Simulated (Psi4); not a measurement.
# TPSS/aug-cc-pVTZ (density fitting, sweep point 11) run of C2F4 (tetrafluoroethylene)

Aim: the vertical ionisation energy of C2F4 (tetrafluoroethylene) at TPSS/aug-cc-pVTZ (density fitting, sweep point 11), from 2 runs. The job is set up through a Python script.

Program for the calculation: Psi4 1.11.

## Step 1: Starting point

C2F4: 6 atoms, total charge 0, spin state singlet. As SMILES, `FC(F)=C(F)F`. The coordinates come from a PBE0-D4/def2-TZVP relaxation.

Bond lengths: F1–C2 1.310 Å, C2–F3 1.310 Å, C2–C4 1.320 Å, C4–F5 1.310 Å, C4–F6 1.310 Å. Angles: F1–C2–F3 113.3°, F1–C2–C4 123.4°, F3–C2–C4 123.4°, C2–C4–F5 123.4°, C2–C4–F6 123.4°, F5–C4–F6 113.3°.

## Step 2: A single-point energy at TPSS/aug-cc-pVTZ (density fitting, sweep point 11)

File job.py:

```python
import psi4

psi4.set_memory('1600 MB')
psi4.set_num_threads(1)
psi4.set_output_file('c2f4.out', False)

geom = psi4.geometry("""
0 1
F      1.169200    -1.134500    -0.708000
C      0.202500    -0.640200     0.025700
F     -0.337500    -1.520600     0.832300
C     -0.188400     0.618800    -0.041100
F      0.351500     1.499300    -0.847600
F     -1.155200     1.113100     0.692600
symmetry c1
""")

options = {'basis': 'aug-cc-pVTZ', 'puream': True, 'scf_type': 'df', 'dft_radial_points': 99, 'dft_spherical_points': 590}
psi4.set_options(options)

energy_value, wavefunction = psi4.energy('tpss', molecule=geom, return_wfn=True)
print(f'total energy {energy_value:.8f} hartree = {energy_value * 27.211386:.5f} eV')
for k, v in sorted(psi4.core.scalar_variables().items()):
    print(f'{k:45s} {v:18.10f}')
```

Run with:

```bash
$ python job.py
```

c2f4.out, cut to the lines that bear on the results:

```text
[...]
  Running in c1 symmetry.
[...]
  Nuclear repulsion =  245.555220689731556
[...]
  Multiplicity = 1
[...]
  Nalpha       = 24
  Nbeta        = 24
[...]
    Number of basis functions: 276
[...]
   @DF-RKS iter   1:  -475.63460294519416   -1.45417e-02   2.05291e-03 ADIIS/DIIS
[...]
   @DF-RKS iter   7:  -475.75073504538642   -1.14740e-07   2.96167e-07 DIIS
[...]
    Orbital Energies [Eh]
    ---------------------
    Doubly Occupied:
       1A    -24.473783     2A    -24.473767     3A    -24.473763
       4A    -24.473740     5A    -10.167920     6A    -10.167179
       7A     -1.245165     8A     -1.231544     9A     -1.189309
      10A     -1.178678    11A     -0.754903    12A     -0.617510
      13A     -0.575025    14A     -0.569578    15A     -0.527444
      16A     -0.513570    17A     -0.469287    18A     -0.440734
      19A     -0.418450    20A     -0.412460    21A     -0.409294
      22A     -0.406079    23A     -0.389206    24A     -0.228777
[...]
  @DF-RKS Final Energy:  -475.75073504538642
   => Energetics <=
    Nuclear Repulsion Energy =            245.5552206897315557
    One-Electron Energy =               -1146.9405492343028072
    Two-Electron Energy =                 478.3850586225278221
    DFT Exchange-Correlation Energy =     -52.7504651233429627
    Empirical Dispersion Energy =           0.0000000000000000
    VV10 Nonlocal Energy =                  0.0000000000000000
    Total Energy =                       -475.7507350453864206
[...]
 Multipole Moments:
 ------------------------------------------------------------------------------------
     Multipole            Electronic (a.u.)      Nuclear  (a.u.)        Total (a.u.)
 ------------------------------------------------------------------------------------
 L = 1.  Multiply by 2.5417464519 to convert [e a0] to [Debye]
 Dipole X            :          0.0000861            0.0000453            0.0001313
 Dipole Y            :          0.0000521           -0.0000226            0.0000294
 Dipole Z            :         -0.0001061           -0.0000226           -0.0001287
 Magnitude           :                                                    0.0001862
[...]
```

On the terminal:

```text
total energy -475.75073505 hartree = -12945.83689 eV
CURRENT ENERGY                                   -475.7507350454
CURRENT REFERENCE ENERGY                         -475.7507350454
DD SOLVATION ENERGY                                 0.0000000000
DFT FUNCTIONAL TOTAL ENERGY                      -475.7507350454
DFT TOTAL ENERGY                                 -475.7507350454
DFT VV10 ENERGY                                     0.0000000000
DFT XC ENERGY                                     -52.7504651233
GRID ELECTRONS ALPHA                               24.0000001223
GRID ELECTRONS BETA                                24.0000001223
GRID ELECTRONS TOTAL                               48.0000002445
NUCLEAR REPULSION ENERGY                          245.5552206897
ONE-ELECTRON ENERGY                             -1146.9405492343
PCM POLARIZATION ENERGY                             0.0000000000
PE ENERGY                                           0.0000000000
SCF ITERATION ENERGY                             -475.7507350454
SCF ITERATIONS                                      7.0000000000
SCF TOTAL ENERGY                                 -475.7507350454
TWO-ELECTRON ENERGY                               478.3850586225
XC GRID RADIAL POINTS                              99.0000000000
XC GRID SPHERICAL POINTS                          590.0000000000
XC GRID TOTAL POINTS                           339254.0000000000
```

Wall time 2.1 min (1 thread of Intel Xeon Platinum 8223CL at 3.00GHz (Skylake/Cascade Lake), shared host); peak memory 1.3 GiB.

## Step 3: The doublet cation at the same level

File calc.py:

```python
import psi4

psi4.set_memory(1600000000)
psi4.set_num_threads(1)
psi4.core.set_output_file('output.dat', False)

geom = psi4.geometry("""
1 2
F      1.169200    -1.134500    -0.708000
C      0.202500    -0.640200     0.025700
F     -0.337500    -1.520600     0.832300
C     -0.188400     0.618800    -0.041100
F      0.351500     1.499300    -0.847600
F     -1.155200     1.113100     0.692600
symmetry c1
""")

options = {'basis': 'aug-cc-pVTZ', 'reference': 'uks', 'puream': True, 'scf_type': 'df', 'dft_radial_points': 99, 'dft_spherical_points': 590, 'maxiter': 100}
psi4.set_options(options)

e_tot, wfn = psi4.energy("tpss", return_wfn=True)
print(f'tpss energy: {e_tot:.10f} Eh')
for k, v in sorted(psi4.core.scalar_variables().items()):
    print(f'{k:45s} {v:18.10f}')
```

Run with:

```bash
$ python calc.py
```

output.dat, cut to the lines that bear on the results:

```text
[...]
  Running in c1 symmetry.
[...]
  Nuclear repulsion =  245.555220689731556
[...]
  Multiplicity = 2
[...]
  Nalpha       = 24
  Nbeta        = 23
[...]
    Number of basis functions: 276
[...]
   @DF-UKS iter   1:  -475.35183030691832    2.68231e-01   1.22579e-03 ADIIS/DIIS
[...]
   @DF-UKS iter   7:  -475.38551413545628   -2.13312e-07   5.76080e-07 DIIS
[...]
   @S^2 Observed:                7.519432960E-01
[...]
    Orbital Energies [Eh]
    ---------------------
    Alpha Occupied:
       1A    -24.766255     2A    -24.766253     3A    -24.766170
       4A    -24.766154     5A    -10.509917     6A    -10.509171
       7A     -1.531652     8A     -1.515419     9A     -1.472330
      10A     -1.460796    11A     -1.085224    12A     -0.896072
      13A     -0.858347    14A     -0.851606    15A     -0.814272
      16A     -0.804161    17A     -0.755366    18A     -0.711939
      19A     -0.699167    20A     -0.693509    21A     -0.685346
      22A     -0.679564    23A     -0.660322    24A     -0.548291
    Alpha Virtual:
      25A     -0.327743    26A     -0.275735    27A     -0.228345
[...]
  @DF-UKS Final Energy:  -475.38551413545628
   => Energetics <=
    Nuclear Repulsion Energy =            245.5552206897315557
    One-Electron Energy =               -1133.2227938331554924
    Two-Electron Energy =                 464.6028218617187235
    DFT Exchange-Correlation Energy =     -52.3207628537510274
    Empirical Dispersion Energy =           0.0000000000000000
    VV10 Nonlocal Energy =                  0.0000000000000000
    Total Energy =                       -475.3855141354562761
  UHF NO Occupations:
  HONO-2 :   22  A 1.9997527
  HONO-1 :   23  A 1.9997148
[...]
 Multipole Moments:
 ------------------------------------------------------------------------------------
     Multipole            Electronic (a.u.)      Nuclear  (a.u.)        Total (a.u.)
 ------------------------------------------------------------------------------------
 L = 1.  Multiply by 2.5417464519 to convert [e a0] to [Debye]
 Dipole X            :         -0.0001680            0.0000453           -0.0001227
 Dipole Y            :         -0.0001565           -0.0000226           -0.0001792
 Dipole Z            :          0.0002163           -0.0000226            0.0001936
 Magnitude           :                                                    0.0002909
[...]
```

On the terminal:

```text
tpss energy: -475.3855141355 Eh
CURRENT ENERGY                                   -475.3855141355
CURRENT REFERENCE ENERGY                         -475.3855141355
DD SOLVATION ENERGY                                 0.0000000000
DFT FUNCTIONAL TOTAL ENERGY                      -475.3855141355
DFT TOTAL ENERGY                                 -475.3855141355
DFT VV10 ENERGY                                     0.0000000000
DFT XC ENERGY                                     -52.3207628538
GRID ELECTRONS ALPHA                               24.0000001306
GRID ELECTRONS BETA                                23.0000001191
GRID ELECTRONS TOTAL                               47.0000002497
NUCLEAR REPULSION ENERGY                          245.5552206897
ONE-ELECTRON ENERGY                             -1133.2227938332
PCM POLARIZATION ENERGY                             0.0000000000
PE ENERGY                                           0.0000000000
SCF ITERATION ENERGY                             -475.3855141355
SCF ITERATIONS                                      7.0000000000
SCF TOTAL ENERGY                                 -475.3855141355
TWO-ELECTRON ENERGY                               464.6028218617
XC GRID RADIAL POINTS                              99.0000000000
XC GRID SPHERICAL POINTS                          590.0000000000
XC GRID TOTAL POINTS                           339254.0000000000
```

Run time: 3 min. Hardware: 1 thread of Intel Xeon Platinum 8223CL at 3.00GHz (Skylake/Cascade Lake), shared host; peak memory 1.3 GiB.

## Step 4: What came out

Level: TPSS/aug-cc-pVTZ (density fitting, sweep point 11).

| quantity | value |
| --- | --- |
| singlet C2F4: total energy | -475.75074 Eh |
| singlet C2F4: dipole moment | 0.00 D |
| singlet C2F4: HOMO energy | -6.23 eV |
| singlet C2F4: LUMO energy | -0.36 eV |
| singlet C2F4: HOMO–LUMO gap | 5.87 eV |
| doublet cation: total energy | -475.38551 Eh |
| doublet cation: HOMO energy (highest over α and β) | -14.92 eV |
| doublet cation: LUMO energy (lowest over α and β) | -13.63 eV |
| doublet cation: ⟨S²⟩ | 0.752 |
| vertical ionisation energy (to the doublet cation) | 9.938 eV |

In words: The vertical ionisation energy comes to 9.94 eV (229 kcal/mol). The negative HOMO energy of the first species, 6.23 eV, lies 3.71 eV below that difference.
